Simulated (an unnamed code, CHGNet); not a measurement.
For InSe (R3m, No. 160), the machine-learned potential CHGNet-r²SCAN (trained on r²SCAN data) gives:

lattice parameter a: 4.162 Å
c axis length: 24.796 Å
enthalpy of formation: -0.680 eV/atom

What does PBEsol in the unnamed code (plane waves, PAW) give for the same quantities?


- lattice constant a: 4.009 Å (shrinks by 3.7 %)
- lattice parameter c: 25.297 Å (grows by 2.0 %)
- formation enthalpy: -0.483 eV/atom (moves by +0.197 eV/atom)

Changes are worked out from the printed values.

Unless a cell is named, each level is at its own relaxed cell (CHGNet-r²SCAN 30.99, PBEsol 29.34 Å³/atom).

Levels without +SOC leave out spin–orbit coupling, which shifts energies and cells of such heavy elements.

The unnamed code's density-functional and Hartree–Fock values are scalar-relativistic unless marked +SOC, with PAW data made under PBE.

The unnamed code is a first-principles code.
